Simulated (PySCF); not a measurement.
Ranking problems on computed properties.

All species are isolated and taken at one optimised geometry, non-relativistic unless stated. Electronic properties by PySCF.

The conformers computed, where there is a choice (atom-mapped SMILES and torsion angles):
- `[CH3:1][CH2:2][P@@:3]([CH3:4])(=[O:5])[P:6]([CH3:7])[CH3:8]`: C1–C2–P3–C4 66°, C2–P3–P6–C7 -71°
- `[CH3:1][C:2]([CH3:3])([CH3:4])[CH2:5][F:6]`: C1–C2–C5–F6 180°
- `[CH3:1][CH2:2][CH2:3][NH:4][N:5]([CH3:6])[CH3:7]`: C1–C2–C3–N4 177°, C2–C3–N4–N5 -172°, C3–N4–N5–C6 151°
- `[CH3:1][CH2:2][NH:3][CH2:4][CH2:5][NH:6][CH3:7]`: C1–C2–N3–C4 173°, C2–N3–C4–C5 76°, N3–C4–C5–N6 52°, C4–C5–N6–C7 73°
- `[O:1]=[C:2]([SiH2:3][O:4][SiH3:5])[CH:6]1[CH2:7][CH2:8]1`: O1–C2–Si3–O4 0°, C2–Si3–O4–Si5 0°, O1–C2–C6–C7 35°
- `[CH3:1][CH2:2][P:3]([CH3:4])[CH2:5][P@@H:6]([CH3:7])=[O:8]`: C1–C2–P3–C4 -176°, C2–P3–C5–P6 -34°, P3–C5–P6–C7 179°
- `[CH3:1][N:2]([CH3:3])[CH2:4][CH2:5][CH2:6][NH2:7]`: C1–N2–C4–C5 70°, N2–C4–C5–C6 168°, C4–C5–C6–N7 173°, H–N7–C6–C5 61°, H–N7–C6–C5 180°

The conformers of `C=CCOC(=O)[C@@H](C)O[SiH3]` and `COCC[C@@H]1OCC(=O)[SiH2]1` aren't listed.

Problem. Rank by dipole moment, highest first (PBE0/pcSseg-1 at GFN2-xTB geometries).
A. `O=C([SiH2]O[SiH3])C1CC1`
B. `CC[P@@](C)(=O)P(C)C`
C. `c1cnc2nccnc2n1`
D. `CC(C)(C)CF`
E. `CCCNN(C)C`
F. `CCNCCNC`

Solution. A (3.02 D), B (2.62 D), F (1.96 D), D (1.71 D), E (1.23 D), C (0.00 D).

Problem. Give the two extremes of that set in atomic units.

Solution. `c1cnc2nccnc2n1`: 0.00 au; `O=C([SiH2]O[SiH3])C1CC1`: 1.19 au.

Problem. Rank by HOMO–LUMO gap, highest first (PBE0/pcSseg-1 at GFN2-xTB geometries).
A. `O=C([SiH2]O[SiH3])C1CC1`
B. `C=CCOC(=O)[C@@H](C)O[SiH3]`
C. `CCP(C)C[P@@H](C)=O`
D. `COCC[C@@H]1OCC(=O)[SiH2]1`
E. `CC(C)(C)CF`
F. `CN(C)CCCN`
G. `C1=CN=C2N=CC=NC2=N1`

Solution. E (10.16 eV), B (7.76 eV), F (7.62 eV), C (7.25 eV), A (5.68 eV), D (5.13 eV), G (4.26 eV).

Problem. By how much do the two ends of that ranking differ?

Solution. By 5.90 eV, between `CC(C)(C)CF` and `c1cnc2nccnc2n1`.

Problem. Rank by smallest rotational constant, lowest first (GFN2-xTB).
A. `c1cnc2nccnc2n1`
B. `O=C([SiH2]O[SiH3])C1CC1`
C. `CCP(C)C[P@@H](C)=O`
D. `CCNCCNC`
E. `C(C(C)(C)C)F`

Solution. B (0.656 GHz), C (0.817 GHz), A (0.984 GHz), D (1.138 GHz), E (2.575 GHz).

Problem. By how much do the two ends of that ranking differ?

Solution. By 1.919 GHz, between `CC(C)(C)CF` and `O=C([SiH2]O[SiH3])C1CC1`.

Problem. Rank by HOMO energy, lowest first (PBE0/pcSseg-1 at GFN2-xTB geometries).
A. `C=CCOC(=O)[C@@H](C)O[SiH3]`
B. `CN(C)CCCN`
C. `CCCNN(C)C`
D. `CC(C)(C)CF`
E. `N(CC)CCNC`
F. `CCP(C)C[P@@H](C)=O`
G. `c1cnc2nccnc2n1`
H. `CC[P@@](C)(=O)P(C)C`

Solution. D (-8.85 eV), A (-7.90 eV), G (-7.16 eV), H (-6.66 eV), F (-6.49 eV), C (-6.35 eV), B (-6.09 eV), E (-5.97 eV).

Cost: 10 timed runs behind this (PBE0/pcSseg-1 NMR shielding; inputs of 14 to 22 atoms) took 15 s to 2.5 min of wall time each (median 50 s), on one thread of Arm Neoverse N1 or Arm Neoverse V1 (where recorded). Some hosts were shared with other jobs.
